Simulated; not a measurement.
Basis-set extrapolation for C3H7NS (`C/C(S)=C/N`) (PBE0-D4/def2-TZVP geometry, frozen core). Multiplicity 1, RHF reference.

|  | def2-TZVPP | def2-QZVPP |
| --- | --- | --- |
| HF | -569.719131 | -569.738492 |
| MP2 correlation | -0.893015 | -0.955927 |
| CCSD(T) correlation | -0.980370 | not run |

Energies in hartree. Use E(X) = E(∞) + A·exp(−7.88·√X) for Hartree–Fock and E(X) = E(∞) + B·X^(−2.97) for correlation, with X = 3 and 4, and add CCSD(T) minus MP2 of the smaller set to the MP2 limit.

Question: What is the CCSD(T) energy at the basis-set limit?

Answer: HF limit: -569.738492 + (-0.019361) × 0.13774 = -569.74116. MP2 limit: -0.955927 + (-0.062912) × 0.74074 = -1.00253. Higher-order term: -0.980370 − (-0.893015) = -0.08735. Total: -570.83104 hartree, 345.4 kJ/mol below CCSD(T)/def2-TZVPP.

Wall-clock times of runs on this molecule (12 atoms): PBE0-D4/def2-TZVPP single point, 3 s; CCSD(T)/def2-TZVPP single point, 2.8 min. They ran on 4 threads of Arm Neoverse V1. The hosts were shared, and the program was a development build.
